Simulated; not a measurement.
Zinc-blende AlSb was calculated with HSE06 (plane waves, PAW).

Input file:

Input:
```yaml
crystal:
  lattice:
    - [0.0, 3.1100993969, 3.1100993969]
    - [3.1100993969, 0.0, 3.1100993969]
    - [3.1100993969, 3.1100993969, 0.0]
  atoms:
    - { symbol: Al, position: [0.0, 0.0, 0.0] }
    - { symbol: Sb, position: [0.25, 0.25, 0.25] }
basis:
  ecutwfc: 460
  ecutrho_ratio: 4
  xc_grid: 2
kpoints:
  mp_grid: { grid: [8, 8, 8] }
hamiltonian:
  xc: hse06
  dispersion: none
  pseudopotentials: { kind: paw }
scf:
  occupations: { method: fermi_dirac, width: 0.01 }
  convergence: { dr2_threshold: 0.0000000002 }
output:
  forces: true
  stress: true
  eigenvalues: true
```

Q: How many irreducible k-points, plane waves at Γ does the program set up, and what pressure does the run end with?

A: 29 irreducible k-points, 1363 plane waves at Γ; P = -1.32 GPa, so the cell is stretched and would shrink at this level.

The run printed, among other lines:

```
WARN output.stress: scf.exx.energy_threshold = 1e-6 eV is looser than the 2e-8 eV advised for a stress under a hybrid functional (1e-8 eV for each atom of the …
Crystal: 2 atoms, lattice volume = 60.166 Å³
Basis set: ecut = 460 eV, 1363 PW (Γ), exchange–correlation on 64×64×64 points (8 copies of the dense FFT grid, shifted against one another)
Bands: 13, of which v1, the nominal top of the filled ones, is band 9 counted from 1 (8 counted from 0)
Symmetry: 24 space group operations
Space group: F-43m (ITA 216), of the structure as read, at distance tolerance 3.9e-5 Å
k-points: 29 of 512 (time reversal used)
SCF iter   1: F=—  HF=-7022.336665 eV  |F-HF|=—  |Δ(HF+E_count)|=         —  Δρ=1.72e-3  dr2=3.81e-3
SCF iter   2: F=—  HF=-7022.336548 eV  |F-HF|=—  |Δ(HF+E_count)|=   1.18e-4  Δρ=6.50e-4  dr2=3.88e-4
  ...
Crystal: 2 atoms, lattice volume = 60.166 Å³
Initial density: handed on by an earlier stage of this run
Crystal: 2 atoms, lattice volume = 60.166 Å³
SCF iter   4: F=—  HF=-7027.150271 eV  |F-HF|=—  |Δ(HF+E_count)|=  3.44e-10  Δρ=7.72e-7  dr2=3.38e-10
SCF iter   5: F=-7027.150271 eV  HF=-7027.150271 eV  |F-HF|=1.82e-12  |Δ(HF+E_count)|=  1.24e-10  Δρ=2.17e-7  dr2=6.79e-11
SCF 3 converged in 5 iterations: F = -7027.150271 eV  dr2 = 6.79e-11
Free energy (F): -7027.150271 eV
Internal energy: -7027.150271 eV  (E = F + TS)
E sigma→0 (E₀):  -7027.150271 eV
Fermi energy:    6.353267 eV
--- Forces (eV/Å), atoms counted from 1 ---
  atom   1  Al     0.00000000    -0.00000000     0.00000000
  atom   2  Sb    -0.00000000    -0.00000000     0.00000000
--- Stress (GPa, compression-positive) ---
       -1.318914       0.000000       0.000000
        0.000000      -1.318914       0.000000
        0.000000       0.000000      -1.318914
  P = ⅓ Tr σ = -1.3189 GPa (-13.189 kbar)
```

The cell is one volume of an energy–volume scan, off the minimum.

The PAW data were made under PBE.

Computing time: around 3 core-minutes (rough).
